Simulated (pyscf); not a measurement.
## Elimination: F–C(F)(F)–O–Si(F)(F)–F → O=C(F)–F + F–Si(F)(F)–F

Gas phase, singlet surface, charge 0. Bonds broken: C2–F4, O5–Si6. Bonds formed: F4–Si6. Structures and frequencies: ωB97X-D3(BJ)/def2-SVP in PySCF.

Transition state (Å):

```xyz
9

F     -1.2186    -0.4854     1.9218
C     -1.0448    -0.7723     0.6849
F     -1.9764    -1.5290     0.2347
F     -1.5468     0.8997    -0.1208
O      0.0497    -0.6575     0.1209
Si     0.0491     0.9539    -0.8804
F      1.5490     0.5421    -1.3209
F     -0.6296     0.9813    -2.3366
F      0.3845     2.3310    -0.1246
```

One imaginary mode, 298i cm⁻¹; descent along it reached the two sides named.

```tsv
bond	change	reactant side (Å)	saddle	product side
C2–F4	breaks	1.344	1.923	2.9
O5–Si6	breaks	1.650	1.897	2.9
F4–Si6	forms	2.8	1.768	1.598
```

Electronic energies relative to the reactant's lowest minimum found (eV):

```csv
level,barrier,reaction energy
ωB97X-D3(BJ)/def2-TZVP,1.35,-0.05
PBE/def2-TZVP,1.11,-0.30
r²SCAN/def2-TZVP,1.19,-0.09
B3LYP-D3(BJ)/def2-TZVP,1.28,-0.22
PBE0-D3(BJ)/def2-TZVP,1.33,-0.03
M06-2X/def2-TZVP,1.45,+0.04
ωB97M-D3(BJ)/def2-TZVP,1.30,-0.13
HF/def2-TZVP,1.75,-0.15
```

With ωB97M-D3(BJ)/def2-TZVP energies and thermal terms (ideal gas, 1 atm, RRHO with modes under 100 cm⁻¹ raised to 100, one conformer, R ln 2 for chiral ones without a mode under 150 cm⁻¹), in eV:

```csv
T (K),ΔH‡,ΔG‡,ΔH,ΔG
298,1.24,1.27,-0.19,-0.68
600,1.23,1.29,-0.23,-1.16
900,1.21,1.33,-0.27,-1.61
1200,1.19,1.37,-0.33,-2.05
```

One saddle was located; it need not be the lowest between these sides.
